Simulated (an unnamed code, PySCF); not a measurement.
Gas-phase reaction (SMILES): P (PH3) → [PH2] (PH2) + H atom; the H-P bond at the site shown breaks (other sites are not compared here).

Each molecule is optimised on its own at B3LYP-D3(BJ)/def2-TZVP (unnamed code). Correlated levels leave the core frozen unless marked. UHF or UKS for open shells. No spin-orbit coupling. No relativistic terms. Basis-set limits of correlation are two-point, X^-3; Hartree-Fock from the larger set. Thermal terms are rigid-rotor harmonic-oscillator values from B3LYP-D3(BJ) frequencies (PySCF) at 298.15 K and 1 atm. 1 Eh = 627.5095 kcal/mol. Atoms have translation alone. Electronic entropy comes from spin alone.

```json
[
 {"species": "P (PH3)", "E, CCSD(T)/CBS(aug-cc-pV(T+d)Z,aug-cc-pV(Q+d)Z) (unnamed code) (Eh)": "-342.71705", "E, r2SCAN-D4/def2-TZVPD (unnamed code + dftd4) (Eh)": "-343.12009", "H - E (Eh)": "0.02774", "G - E (Eh)": "0.00389"},
 {"species": "[PH2] (PH2)", "E, CCSD(T)/CBS(aug-cc-pV(T+d)Z,aug-cc-pV(Q+d)Z) (unnamed code) (Eh)": "-342.07726", "E, r2SCAN-D4/def2-TZVPD (unnamed code + dftd4) (Eh)": "-342.48583", "H - E (Eh)": "0.01716", "G - E (Eh)": "-0.00697"},
 {"species": "H atom", "E, CCSD(T)/CBS(aug-cc-pV(T+d)Z,aug-cc-pV(Q+d)Z) (unnamed code) (Eh)": "-0.49995", "E, r2SCAN-D4/def2-TZVPD (unnamed code + dftd4) (Eh)": "-0.49993", "H - E (Eh)": "0.00236", "G - E (Eh)": "-0.01065"}
]
```

Q: Work out ΔE and ΔH, ΔG, ΔS and the equilibrium constant at 298.15 K at the first level, then ΔH at the second.

A: 
1. ΔE = [(-342.07726) + (-0.49995)] - [(-342.71705)] = 0.13984 Eh = 87.8 kcal/mol at CCSD(T)/CBS(aug-cc-pV(T+d)Z,aug-cc-pV(Q+d)Z).
2. The terms H - E add up to -0.00822 Eh, so ΔH = (0.13984 + (-0.00822))×627.5095 = 82.6 kcal/mol.
3. The terms G - E add up to -0.02151 Eh, so ΔG = 74.3 kcal/mol, and ΔS = (-0.00822 - (-0.02151))×627509.5/298.15 = 28.0 cal/(mol K).
4. log10 K = -ΔG/(RT ln 10) = -54.5, with RT ln 10 = 1.3642 kcal/mol.
5. With ΔH and ΔS taken as constant, ΔG changes sign near ΔH/ΔS = 2950 K, a rough figure that leaves out heat capacities.
6. At r2SCAN-D4/def2-TZVPD the same steps give ΔE = 84.3 and ΔH = 79.1 kcal/mol, a shift of -3.5 from the first level.
7. Tabulated enthalpies of formation (P (PH3) 1.3 kcal/mol, G2/97 table; [PH2] (PH2) 33.1 kcal/mol, G2/97 table; H atom 52.1 kcal/mol, ATcT 1.112) give ΔH = 83.9, so the errors are -1.3 and -4.8 kcal/mol; the tables hold anharmonic motion, scalar relativity, which both levels lack, and core correlation, which the frozen-core level lacks. G2/97 and CRC values are older and not checked against later work.
